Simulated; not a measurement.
## Molecular dynamics of BClFH3

Input file:

```yaml
crystal:
  periodic: [false, false, false]
  atoms:
    - { symbol: B, position_ang: [0.010481, -0.190769, 0.030936] }
    - { symbol: F, position_ang: [0.007909, 0.139687, 1.542041] }
    - { symbol: H, position_ang: [1.062958, 0.103024, -0.463061] }
    - { symbol: H, position_ang: [-1.061855, 0.036894, -0.454607] }
    - { symbol: Cl, position_ang: [0.072526, -2.15952, 0.545004] }
    - { symbol: H, position_ang: [0.045282, -1.044017, 1.611286] }
basis:
  gaussian: { orbitals: def2-SVP }
hamiltonian:
  xc: r2scan
  dispersion: d4
md:
  timestep: 0.5
  n_steps: 200
  ensemble: nve
  temperature: 100.0
  initial_velocities: maxwell_boltzmann
  seed: 5154
```

Run as:

```bash
$ dft run input.yaml --threads 1 --pin off --max-ram 2048MiB --backend cpu --events-out ev --progress --plain --runs-dir out
```

It starts at the highest image of a converged band, a first-order saddle point between two minima.

Output, in part (one step line in 3, the closing report, with atoms numbered from 0):

```
md step     0: t =     0.00 fs  T =   100.0 K  F+E_penalty+E_count = -15955.77721432 eV  E_kin = 0.051704 eV  conserved = -15955.72551032 eV  (25 SCF iters)
md step     3: t =     1.50 fs  T =    77.9 K  F+E_penalty+E_count = -15955.76562552 eV  E_kin = 0.040289 eV  conserved = -15955.72533649 eV  (29 SCF iters)
md step     6: t =     3.00 fs  T =    50.1 K  F+E_penalty+E_count = -15955.75108404 eV  E_kin = 0.025928 eV  conserved = -15955.72515597 eV  (29 SCF iters)
md step     9: t =     4.50 fs  T =    57.3 K  F+E_penalty+E_count = -15955.75494843 eV  E_kin = 0.029637 eV  conserved = -15955.72531094 eV  (30 SCF iters)
md step    12: t =     6.00 fs  T =    65.7 K  F+E_penalty+E_count = -15955.75942247 eV  E_kin = 0.033954 eV  conserved = -15955.72546875 eV  (29 SCF iters)
md step    15: t =     7.50 fs  T =    40.0 K  F+E_penalty+E_count = -15955.74600955 eV  E_kin = 0.020703 eV  conserved = -15955.72530689 eV  (29 SCF iters)
md step    18: t =     9.00 fs  T =    17.9 K  F+E_penalty+E_count = -15955.73438567 eV  E_kin = 0.009267 eV  conserved = -15955.72511883 eV  (30 SCF iters)
md step    21: t =    10.50 fs  T =    41.2 K  F+E_penalty+E_count = -15955.74660683 eV  E_kin = 0.021327 eV  conserved = -15955.72527965 eV  (29 SCF iters)
md step    24: t =    12.00 fs  T =    74.3 K  F+E_penalty+E_count = -15955.76389380 eV  E_kin = 0.038430 eV  conserved = -15955.72546419 eV  (30 SCF iters)
md step    27: t =    13.50 fs  T =    75.8 K  F+E_penalty+E_count = -15955.76447659 eV  E_kin = 0.039172 eV  conserved = -15955.72530503 eV  (29 SCF iters)
md step    30: t =    15.00 fs  T =    81.0 K  F+E_penalty+E_count = -15955.76700660 eV  E_kin = 0.041885 eV  conserved = -15955.72512170 eV  (29 SCF iters)
md step    33: t =    16.50 fs  T =   131.6 K  F+E_penalty+E_count = -15955.79328377 eV  E_kin = 0.068018 eV  conserved = -15955.72526542 eV  (30 SCF iters)
md step    36: t =    18.00 fs  T =   196.1 K  F+E_penalty+E_count = -15955.82684508 eV  E_kin = 0.101411 eV  conserved = -15955.72543361 eV  (30 SCF iters)
md step    39: t =    19.50 fs  T =   236.4 K  F+E_penalty+E_count = -15955.84754623 eV  E_kin = 0.122233 eV  conserved = -15955.72531363 eV  (29 SCF iters)
md step    42: t =    21.00 fs  T =   280.5 K  F+E_penalty+E_count = -15955.87015437 eV  E_kin = 0.145024 eV  conserved = -15955.72513030 eV  (30 SCF iters)
md step    45: t =    22.50 fs  T =   370.7 K  F+E_penalty+E_count = -15955.91692132 eV  E_kin = 0.191677 eV  conserved = -15955.72524402 eV  (28 SCF iters)
md step    48: t =    24.00 fs  T =   482.6 K  F+E_penalty+E_count = -15955.97500170 eV  E_kin = 0.249549 eV  conserved = -15955.72545289 eV  (28 SCF iters)
md step    51: t =    25.50 fs  T =   569.5 K  F+E_penalty+E_count = -15956.01987024 eV  E_kin = 0.294473 eV  conserved = -15955.72539692 eV  (28 SCF iters)
md step    54: t =    27.00 fs  T =   644.1 K  F+E_penalty+E_count = -15956.05826031 eV  E_kin = 0.333016 eV  conserved = -15955.72524479 eV  (25 SCF iters)
md step    57: t =    28.50 fs  T =   741.3 K  F+E_penalty+E_count = -15956.10859982 eV  E_kin = 0.383257 eV  conserved = -15955.72534255 eV  (27 SCF iters)
md step    60: t =    30.00 fs  T =   840.9 K  F+E_penalty+E_count = -15956.16029383 eV  E_kin = 0.434758 eV  conserved = -15955.72553580 eV  (27 SCF iters)
md step    63: t =    31.50 fs  T =   899.9 K  F+E_penalty+E_count = -15956.19079793 eV  E_kin = 0.465296 eV  conserved = -15955.72550151 eV  (28 SCF iters)
md step    66: t =    33.00 fs  T =   927.9 K  F+E_penalty+E_count = -15956.20503854 eV  E_kin = 0.479751 eV  conserved = -15955.72528791 eV  (29 SCF iters)
md step    69: t =    34.50 fs  T =   973.5 K  F+E_penalty+E_count = -15956.22861013 eV  E_kin = 0.503355 eV  conserved = -15955.72525540 eV  (28 SCF iters)
md step    72: t =    36.00 fs  T =  1042.6 K  F+E_penalty+E_count = -15956.26449195 eV  E_kin = 0.539043 eV  conserved = -15955.72544873 eV  (25 SCF iters)
md step    75: t =    37.50 fs  T =  1089.7 K  F+E_penalty+E_count = -15956.28888162 eV  E_kin = 0.563394 eV  conserved = -15955.72548722 eV  (27 SCF iters)
md step    78: t =    39.00 fs  T =  1106.1 K  F+E_penalty+E_count = -15956.29716145 eV  E_kin = 0.571874 eV  conserved = -15955.72528733 eV  (28 SCF iters)
md step    81: t =    40.50 fs  T =  1136.6 K  F+E_penalty+E_count = -15956.31291830 eV  E_kin = 0.587666 eV  conserved = -15955.72525276 eV  (28 SCF iters)
md step    84: t =    42.00 fs  T =  1188.6 K  F+E_penalty+E_count = -15956.34001071 eV  E_kin = 0.614546 eV  conserved = -15955.72546427 eV  (28 SCF iters)
md step    87: t =    43.50 fs  T =  1212.7 K  F+E_penalty+E_count = -15956.35255869 eV  E_kin = 0.627035 eV  conserved = -15955.72552353 eV  (28 SCF iters)
md step    90: t =    45.00 fs  T =  1193.4 K  F+E_penalty+E_count = -15956.34234553 eV  E_kin = 0.617038 eV  conserved = -15955.72530802 eV  (25 SCF iters)
md step    93: t =    46.50 fs  T =  1179.3 K  F+E_penalty+E_count = -15956.33488939 eV  E_kin = 0.609727 eV  conserved = -15955.72516273 eV  (28 SCF iters)
md step    96: t =    48.00 fs  T =  1202.8 K  F+E_penalty+E_count = -15956.34719907 eV  E_kin = 0.621875 eV  conserved = -15955.72532421 eV  (28 SCF iters)
md step    99: t =    49.50 fs  T =  1228.0 K  F+E_penalty+E_count = -15956.36040222 eV  E_kin = 0.634948 eV  conserved = -15955.72545400 eV  (28 SCF iters)
md step   102: t =    51.00 fs  T =  1227.0 K  F+E_penalty+E_count = -15956.35966938 eV  E_kin = 0.634386 eV  conserved = -15955.72528296 eV  (29 SCF iters)
md step   105: t =    52.50 fs  T =  1238.3 K  F+E_penalty+E_count = -15956.36540355 eV  E_kin = 0.640248 eV  conserved = -15955.72515567 eV  (29 SCF iters)
md step   108: t =    54.00 fs  T =  1289.6 K  F+E_penalty+E_count = -15956.39213898 eV  E_kin = 0.666777 eV  conserved = -15955.72536208 eV  (23 SCF iters)
md step   111: t =    55.50 fs  T =  1333.5 K  F+E_penalty+E_count = -15956.41499613 eV  E_kin = 0.689455 eV  conserved = -15955.72554159 eV  (29 SCF iters)
md step   114: t =    57.00 fs  T =  1327.4 K  F+E_penalty+E_count = -15956.41173575 eV  E_kin = 0.686334 eV  conserved = -15955.72540186 eV  (28 SCF iters)
md step   117: t =    58.50 fs  T =  1303.5 K  F+E_penalty+E_count = -15956.39914125 eV  E_kin = 0.673937 eV  conserved = -15955.72520375 eV  (28 SCF iters)
md step   120: t =    60.00 fs  T =  1307.5 K  F+E_penalty+E_count = -15956.40132563 eV  E_kin = 0.676034 eV  conserved = -15955.72529168 eV  (28 SCF iters)
md step   123: t =    61.50 fs  T =  1320.8 K  F+E_penalty+E_count = -15956.40838164 eV  E_kin = 0.682916 eV  conserved = -15955.72546543 eV  (30 SCF iters)
md step   126: t =    63.00 fs  T =  1305.4 K  F+E_penalty+E_count = -15956.40029892 eV  E_kin = 0.674941 eV  conserved = -15955.72535746 eV  (28 SCF iters)
md step   129: t =    64.50 fs  T =  1286.8 K  F+E_penalty+E_count = -15956.39048784 eV  E_kin = 0.665337 eV  conserved = -15955.72515111 eV  (29 SCF iters)
md step   132: t =    66.00 fs  T =  1310.8 K  F+E_penalty+E_count = -15956.40299770 eV  E_kin = 0.677731 eV  conserved = -15955.72526697 eV  (29 SCF iters)
md step   135: t =    67.50 fs  T =  1350.8 K  F+E_penalty+E_count = -15956.42388855 eV  E_kin = 0.698395 eV  conserved = -15955.72549344 eV  (29 SCF iters)
md step   138: t =    69.00 fs  T =  1353.7 K  F+E_penalty+E_count = -15956.42533388 eV  E_kin = 0.699900 eV  conserved = -15955.72543340 eV  (29 SCF iters)
md step   141: t =    70.50 fs  T =  1331.4 K  F+E_penalty+E_count = -15956.41363977 eV  E_kin = 0.688408 eV  conserved = -15955.72523128 eV  (28 SCF iters)
md step   144: t =    72.00 fs  T =  1330.3 K  F+E_penalty+E_count = -15956.41304496 eV  E_kin = 0.687793 eV  conserved = -15955.72525241 eV  (29 SCF iters)
md step   147: t =    73.50 fs  T =  1345.5 K  F+E_penalty+E_count = -15956.42110893 eV  E_kin = 0.695663 eV  conserved = -15955.72544635 eV  (27 SCF iters)
md step   150: t =    75.00 fs  T =  1333.4 K  F+E_penalty+E_count = -15956.41483713 eV  E_kin = 0.689399 eV  conserved = -15955.72543767 eV  (28 SCF iters)
md step   153: t =    76.50 fs  T =  1296.8 K  F+E_penalty+E_count = -15956.39571112 eV  E_kin = 0.670494 eV  conserved = -15955.72521680 eV  (29 SCF iters)
md step   156: t =    78.00 fs  T =  1286.1 K  F+E_penalty+E_count = -15956.39013327 eV  E_kin = 0.664944 eV  conserved = -15955.72518878 eV  (29 SCF iters)
md step   159: t =    79.50 fs  T =  1308.0 K  F+E_penalty+E_count = -15956.40166276 eV  E_kin = 0.676277 eV  conserved = -15955.72538546 eV  (24 SCF iters)
md step   162: t =    81.00 fs  T =  1317.7 K  F+E_penalty+E_count = -15956.40671508 eV  E_kin = 0.681280 eV  conserved = -15955.72543470 eV  (27 SCF iters)
md step   165: t =    82.50 fs  T =  1302.4 K  F+E_penalty+E_count = -15956.39867472 eV  E_kin = 0.673399 eV  conserved = -15955.72527537 eV  (28 SCF iters)
md step   168: t =    84.00 fs  T =  1298.8 K  F+E_penalty+E_count = -15956.39672870 eV  E_kin = 0.671524 eV  conserved = -15955.72520445 eV  (29 SCF iters)
md step   171: t =    85.50 fs  T =  1322.4 K  F+E_penalty+E_count = -15956.40912738 eV  E_kin = 0.683750 eV  conserved = -15955.72537765 eV  (27 SCF iters)
md step   174: t =    87.00 fs  T =  1333.4 K  F+E_penalty+E_count = -15956.41493435 eV  E_kin = 0.689435 eV  conserved = -15955.72549974 eV  (29 SCF iters)
md step   177: t =    88.50 fs  T =  1304.6 K  F+E_penalty+E_count = -15956.39986156 eV  E_kin = 0.674527 eV  conserved = -15955.72533436 eV  (29 SCF iters)
md step   180: t =    90.00 fs  T =  1274.1 K  F+E_penalty+E_count = -15956.38392600 eV  E_kin = 0.658750 eV  conserved = -15955.72517639 eV  (28 SCF iters)
md step   183: t =    91.50 fs  T =  1277.4 K  F+E_penalty+E_count = -15956.38577800 eV  E_kin = 0.660459 eV  conserved = -15955.72531897 eV  (29 SCF iters)
md step   186: t =    93.00 fs  T =  1283.3 K  F+E_penalty+E_count = -15956.38898938 eV  E_kin = 0.663536 eV  conserved = -15955.72545301 eV  (28 SCF iters)
md step   189: t =    94.50 fs  T =  1261.6 K  F+E_penalty+E_count = -15956.37759343 eV  E_kin = 0.652283 eV  conserved = -15955.72531003 eV  (29 SCF iters)
md step   192: t =    96.00 fs  T =  1244.8 K  F+E_penalty+E_count = -15956.36877018 eV  E_kin = 0.643618 eV  conserved = -15955.72515197 eV  (27 SCF iters)
md step   195: t =    97.50 fs  T =  1268.5 K  F+E_penalty+E_count = -15956.38114067 eV  E_kin = 0.655846 eV  conserved = -15955.72529485 eV  (28 SCF iters)
md step   198: t =    99.00 fs  T =  1299.3 K  F+E_penalty+E_count = -15956.39729377 eV  E_kin = 0.671793 eV  conserved = -15955.72550112 eV  (29 SCF iters)
md step   200: t =   100.00 fs  T =  1297.7 K  F+E_penalty+E_count = -15956.39643845 eV  E_kin = 0.670967 eV  conserved = -15955.72547157 eV  (24 SCF iters)
Total energy: -15956.39644706 eV, -586.3867537955 hartree
Atom 0 at     0.023409     0.934554     0.229566 Å, force    -0.441444    -0.291719     0.671763 eV/Å
Atom 1 at    -0.048657     1.091714     1.553351 Å, force    -0.011184     0.005416    -0.566584 eV/Å
Atom 2 at     1.120335     0.910135    -0.249921 Å, force     0.197118     0.078713    -0.191923 eV/Å
Atom 3 at    -1.026063     0.783336    -0.373608 Å, force     0.260828     0.128943     0.095753 eV/Å
Atom 4 at     0.072785    -2.992985     0.474942 Å, force     0.005595     0.048962     0.000806 eV/Å
Atom 5 at     0.870495    -3.297377     1.437820 Å, force    -0.010912     0.029685    -0.009815 eV/Å
Dipole moment:     0.193374    -0.129539     0.093280 e Å
```

The run went to its last step. The conserved energy stayed within 0.066 meV per atom of its start (net change 0.0063 meV per atom), so the integration is sound. The kinetic energy rose, since the run started high on the potential surface and went downhill. It ends in pieces (BFH2 + ClH), so much of that is their flight and rotation, not heat. A run of 0.1 ps of so small a system gives no equilibrium averages. The orbitals stay closed-shell, which can raise the energy where a bond breaks towards radicals; this wasn't checked here.

Between its relaxed ends the band would form B1–Cl5, F2–H6 and break B1–F2, Cl5–H6. These pairs go: B1–Cl5 2.04 → 3.94 Å, F2–H6 1.19 → 4.49 Å, B1–F2 1.55 → 1.34 Å, Cl5–H6 1.54 → 1.29 Å. In the last frame they stand as before the step (other bonds may differ from the relaxed reactants and products). It ends as BFH2 + ClH. Pairs count as bonded within 1.25 times the sum of covalent radii (0.12 Å more for H–H).

Last frame:

```xyz
6
Properties=species:S:1:pos:R:3
B 0.023 0.935 0.230
F -0.049 1.092 1.553
H 1.120 0.910 -0.250
H -1.026 0.783 -0.374
Cl 0.073 -2.993 0.475
H 0.871 -3.297 1.438
```

The run took 8 min on 1 thread of Arm Neoverse V1, on a shared host, peak memory 0.11 GiB.
